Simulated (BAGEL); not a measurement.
**CH5Si (SMILES C[SiH2]) at UHF/STO-3G (density fitting with qzvpp-jkfit)**

Aim: the vertical doublet–quartet gap of CH5Si at UHF/STO-3G (density fitting with qzvpp-jkfit), from 2 runs. 

The results are computed with BAGEL 1.2.2.

2 further runs of the same task are left out: 2 set aside as unsound or not needed.

## (1) The structure to begin with

The species is CH5Si (7 atoms), meant as a doublet with charge 0. As SMILES, `C[SiH2]`. The shape is that of a PBE0-D4/def2-TZVP optimisation.

Bond lengths: C1–Si2 1.875 Å, C1–H3 1.094 Å, C1–H4 1.092 Å, C1–H5 1.092 Å, Si2–H6 1.491 Å, Si2–H7 1.490 Å. Angles: C1–Si2–H6 111.8°, C1–Si2–H7 111.8°, Si2–C1–H3 110.5°, Si2–C1–H4 110.8°, Si2–C1–H5 110.8°, H6–Si2–H7 109.5°, H3–C1–H4 108.1°, H3–C1–H5 108.2°, H4–C1–H5 108.3°.

## (2) The energy at UHF/STO-3G (density fitting with qzvpp-jkfit)

Contents of job.json:

```json
{ "bagel": [

{
  "title": "molecule",
  "basis": "sto-3g",
  "df_basis": "qzvpp-jkfit",
  "angstrom": "true",
  "geometry": [
    { "atom": "C", "xyz": [   -0.122600,   -0.803200,    0.095200 ] },
    { "atom": "Si", "xyz": [    0.176200,    1.034800,    0.314000 ] },
    { "atom": "H", "xyz": [   -0.204800,   -1.054900,   -0.966600 ] },
    { "atom": "H", "xyz": [    0.699200,   -1.383300,    0.519500 ] },
    { "atom": "H", "xyz": [   -1.047100,   -1.107700,    0.589500 ] },
    { "atom": "H", "xyz": [   -0.951500,    1.846400,   -0.225700 ] },
    { "atom": "H", "xyz": [    1.450600,    1.468000,   -0.326000 ] }
  ]
},
{
  "title": "uhf",
  "nopen": 1
},
{
  "title": "print",
  "file": "orbitals.molden",
  "orbitals": "true"
}

]}
```

The run is started by

```bash
$ BAGEL_NUM_THREADS=1 BAGEL job.json > job.out
```

The program printed:

```text
* using 1 threads per process

  ===============================================================
  ===============================================================

  *** Geometry ***

  { "atom" : "C", "xyz" : [     -0.231680,     -1.517828,      0.179902 ] },
  { "atom" : "Si", "xyz" : [      0.332970,      1.955489,      0.593374 ] },
  { "atom" : "H", "xyz" : [     -0.387016,     -1.993472,     -1.826609 ] },
  { "atom" : "H", "xyz" : [      1.321297,     -2.614058,      0.981713 ] },
  { "atom" : "H", "xyz" : [     -1.978732,     -2.093250,      1.113994 ] },
  { "atom" : "H", "xyz" : [     -1.798074,      3.489190,     -0.426511 ] },
  { "atom" : "H", "xyz" : [      2.741237,      2.774118,     -0.616051 ] },

  Number of auxiliary basis functions:      293

  Since a DF basis is specified, we compute 2- and 3-index integrals:
    o Being stored without compression. Storage requirement is 0.001 GB

  Number of basis functions:       19
  Number of electrons      :       25

    * METHOD: MOLECULE                             0.05

  *** Open-shell HF ***

  === Nuclear Repulsion ===
    55.6830771174

      * DIIS with orbital gradients will be used.

  === UHF iteration (sto-3g) ===
      0       -325.84831158          0.01598709           0.01
      1       -325.86453414          0.00511819           0.01
      2       -325.86643341          0.00180277           0.01
      3       -325.86685787          0.00032664           0.01
      4       -325.86691741          0.00012868           0.01
      5       -325.86695124          0.00003450           0.01
      6       -325.86695984          0.00001441           0.01
      7       -325.86696133          0.00000638           0.01
      8       -325.86696144          0.00000068           0.01
      9       -325.86696144          0.00000019           0.01
     10       -325.86696144          0.00000009           0.01
     11       -325.86696144          0.00000003           0.01
     12       -325.86696144          0.00000002           0.01
     13       -325.86696144          0.00000001           0.01
    * SCF iteration converged.

    * S^2 (UHF) is 0.7520

    * Permanent dipole moment:
           (   -0.014359,    -0.022316,    -0.257443) a.u.

    * METHOD: UHF                                  0.12

    * METHOD: PRINT                                0.00

  ===============================================================
```

Run time: 0.34 s. Hardware: 1 thread of Arm Neoverse V2, shared host.

## (3) The quartet at the same level

Contents of input.json:

```json
{ "bagel" : [

{
  "title" : "molecule",
  "basis" : "sto-3g",
  "df_basis" : "qzvpp-jkfit",
  "angstrom" : true,
  "geometry" : [
    { "atom" : "C", "xyz" : [      -0.122600,      -0.803200,       0.095200 ] },
    { "atom" : "Si", "xyz" : [       0.176200,       1.034800,       0.314000 ] },
    { "atom" : "H", "xyz" : [      -0.204800,      -1.054900,      -0.966600 ] },
    { "atom" : "H", "xyz" : [       0.699200,      -1.383300,       0.519500 ] },
    { "atom" : "H", "xyz" : [      -1.047100,      -1.107700,       0.589500 ] },
    { "atom" : "H", "xyz" : [      -0.951500,       1.846400,      -0.225700 ] },
    { "atom" : "H", "xyz" : [       1.450600,       1.468000,      -0.326000 ] }
  ]
},

{ "title" : "uhf", "nopen" : 3 },

{ "title" : "print", "file" : "orbitals.molden", "orbitals" : true }

]}
```

The run is started by

```bash
$ BAGEL_NUM_THREADS=1 BAGEL input.json > input.out
```

The program printed:

```text
* using 1 threads per process

  ===============================================================
  ===============================================================

  *** Geometry ***

  { "atom" : "C", "xyz" : [     -0.231680,     -1.517828,      0.179902 ] },
  { "atom" : "Si", "xyz" : [      0.332970,      1.955489,      0.593374 ] },
  { "atom" : "H", "xyz" : [     -0.387016,     -1.993472,     -1.826609 ] },
  { "atom" : "H", "xyz" : [      1.321297,     -2.614058,      0.981713 ] },
  { "atom" : "H", "xyz" : [     -1.978732,     -2.093250,      1.113994 ] },
  { "atom" : "H", "xyz" : [     -1.798074,      3.489190,     -0.426511 ] },
  { "atom" : "H", "xyz" : [      2.741237,      2.774118,     -0.616051 ] },

  Number of auxiliary basis functions:      293

  Since a DF basis is specified, we compute 2- and 3-index integrals:
    o Being stored without compression. Storage requirement is 0.001 GB

  Number of basis functions:       19
  Number of electrons      :       25

    * METHOD: MOLECULE                             0.05

  *** Open-shell HF ***

  === Nuclear Repulsion ===
    55.6830771174

      * DIIS with orbital gradients will be used.

  === UHF iteration (sto-3g) ===
      0       -325.33367114          0.02420501           0.01
      1       -325.37785283          0.01200389           0.01
      2       -325.39091604          0.00548389           0.01
      3       -325.40037441          0.00460092           0.01
      4       -325.40782685          0.00319059           0.01
      5       -325.41544917          0.00170876           0.01
      6       -325.41790495          0.00093082           0.01
      7       -325.41785674          0.00077594           0.01
      8       -325.41805765          0.00006384           0.01
      9       -325.41806354          0.00001743           0.01
     10       -325.41806441          0.00001074           0.01
     11       -325.41806455          0.00000463           0.01
     12       -325.41806457          0.00000110           0.01
     13       -325.41806457          0.00000044           0.01
     14       -325.41806457          0.00000015           0.01
     15       -325.41806457          0.00000011           0.01
     16       -325.41806457          0.00000007           0.01
     17       -325.41806457          0.00000002           0.01
     18       -325.41806457          0.00000001           0.01
    * SCF iteration converged.

    * S^2 (UHF) is 3.7593

    * Permanent dipole moment:
           (    0.083003,     0.614087,    -0.331444) a.u.

    * METHOD: UHF                                  0.16

    * METHOD: PRINT                                0.00

  ===============================================================
```

It took 0.36 s on 1 thread of Arm Neoverse V2, shared host.

## (4) Results

At UHF/STO-3G (density fitting with qzvpp-jkfit):

| quantity | value |
| --- | --- |
| doublet: total energy | -325.86696 Eh |
| doublet: dipole moment | 0.66 D |
| doublet: ⟨S²⟩ | 0.752 |
| quartet: total energy | -325.41806 Eh |
| quartet: dipole moment | 1.79 D |
| quartet: ⟨S²⟩ | 3.759 |
| vertical energy of the quartet above the doublet | 12.215 eV |

**Reading.** At this shape the quartet lies 12.22 eV (282 kcal/mol) above the doublet. In a minimal basis such a difference can be off by several eV, whatever the method.
